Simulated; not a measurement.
A nudged elastic band was laid between two geometries of C₂H₄N₂O₂ (10 atoms, charge 0, multiplicity 1).

All numbers below come from RKS LDA/def2-SVP.

```
movable images  : 7
climbing image  : yes
spring          : 5.0 eV/Å²
optimiser       : quadratic models (default)
start path      : through a guess of the saddle point
force threshold : 0.03 eV/Å
iteration limit : 60
end points      : relaxed
```

Initial state:

```xyz
10
Properties=species:S:1:pos:R:3
N -0.728 -1.100 -0.071
C 0.170 -0.396 0.596
O 0.624 -0.907 1.730
N 0.648 0.777 0.218
C 0.185 1.298 -0.938
O -0.651 0.798 -1.705
H -1.056 -2.003 0.279
H -1.009 -0.580 -0.962
H 1.266 -0.232 2.052
H 0.634 2.295 -1.196
```

Final state:

```xyz
10
Properties=species:S:1:pos:R:3
N -0.688 -1.002 -0.112
C 0.209 -0.402 0.663
O 0.525 -1.056 1.769
N 0.828 0.747 0.461
C 0.675 1.580 -0.577
O -0.308 1.130 -1.423
H -1.070 -1.917 0.142
H -0.944 -0.465 -0.959
H 1.199 -0.458 2.178
H -0.345 1.792 -2.139
```

(1) Which bonds break or form, and what moves?

(2) What energy profile does the band end with?

(3) What is the geometry of the highest image?

Answers

(1) Bonds broken: C5–H10. Bonds formed: O6–H10.

(2) It converged. The highest image is number 5 of 0 to 8, 3.38 eV above the first end and 0.79 eV above the last; the last end lies 2.59 eV above the first. Neighbouring images differ by up to 1.3 eV, so the band resolves the path poorly. A vibrational analysis at the climbing image gives one clearly imaginary mode, 1601i cm⁻¹: a first-order saddle point. The orbitals stay closed-shell, which can raise the energy where a bond breaks towards radicals; this wasn't checked here.

| image | path coordinate (Å) | energy (eV) | C5–H10 (Å) | O6–H10 (Å) |
| --- | --- | --- | --- | --- |
| 0 | 0.00 | 0.00 | 1.12 | 2.04 |
| 1 | 0.25 | 0.08 | 1.12 | 1.97 |
| 2 | 0.50 | 0.53 | 1.12 | 1.82 |
| 3 | 0.74 | 1.53 | 1.13 | 1.61 |
| 4 | 0.99 | 2.79 | 1.19 | 1.39 |
| 5 | 1.24 | 3.38 | 1.32 | 1.16 |
| 6 | 1.48 | 3.05 | 1.52 | 1.01 |
| 7 | 1.73 | 2.68 | 1.74 | 0.98 |
| 8 | 1.97 | 2.59 | 1.88 | 0.98 |

(3) 
```xyz
10
Properties=species:S:1:pos:R:3:forces:R:3
N -0.700 -1.032 -0.097 0.00 0.00 0.00
C 0.199 -0.401 0.647 0.00 0.00 0.00
O 0.566 -1.019 1.756 0.00 0.00 0.00
N 0.761 0.771 0.396 0.00 0.00 0.00
C 0.464 1.475 -0.692 0.00 0.00 0.00
O -0.438 0.993 -1.581 0.00 0.00 0.00
H -1.069 -1.941 0.198 0.00 0.00 0.00
H -0.966 -0.515 -0.966 0.00 0.00 0.00
H 1.223 -0.401 2.156 0.00 0.00 0.00
H 0.042 2.018 -1.814 0.00 0.00 0.00
```

Time of the run: 2.7 min on 2 threads of Arm Neoverse N1, with other jobs on the host, peak memory 0.13 GiB.
